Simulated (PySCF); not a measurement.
C₂H₄Cl (SMILES [CH2-]CCl), charge -1, singlet, at the geometry of the source list. Base run: HF/6-31G (PySCF).

Here is a job for PySCF.
```python
from pyscf import gto, scf

mol = gto.M(
    atom='''
C    -0.52440100    0.29802200    0.00000000
C     0.98142600    0.13821800    0.00000000
Cl   -1.34795400   -1.28958400    0.00000000
H    -0.86938000    0.83203500    0.88524800
H    -0.86938000    0.83203500   -0.88524800
H     1.31484500   -0.40536400    0.88539800
H     1.31484500   -0.40536400   -0.88539800
''',
    basis='6-31g',
    charge=-1,
    verbose=4,
)

mf = scf.RHF(mol)
mf.kernel()
mf.analyze()
```

Each row names what was changed in the base input (with any setting that the change needs).

| change | E (Eh) | HOMO (eV) | HOMO-LUMO gap (eV) |
|---|---|---|---|
| base | -537.38974 | -0.53 | 11.57 |
| functional = pw6b95 | -539.14337 | 2.24 | 5.38 |
| functional = m06 | -538.61054 | 2.26 | 5.28 |
| functional = x3lyp | -538.61011 | 2.53 | 4.86 |
| functional = camb3lyp | -538.64791 | 1.07 | 7.56 |
| functional = lc_wpbe | -538.50923 | -0.31 | 10.14 |
| functional = bp86 | -538.73670 | 3.32 | 3.22 |
| functional = r2scan | -538.60862 | 3.19 | 3.69 |
| functional = o3lyp | -538.65897 | 2.99 | 4.17 |
| functional = m06l | -538.67651 | 3.17 | 3.72 |
| functional = blyp; dispersion = d3bj | -538.64148 | 3.65 | 3.11 |
| functional = pbe0; dispersion = d4 | -538.44306 | 2.29 | 5.24 |
| functional = wb97x | -538.66148 | 0.02 | 9.63 |

Total energies compare only within one method and basis.
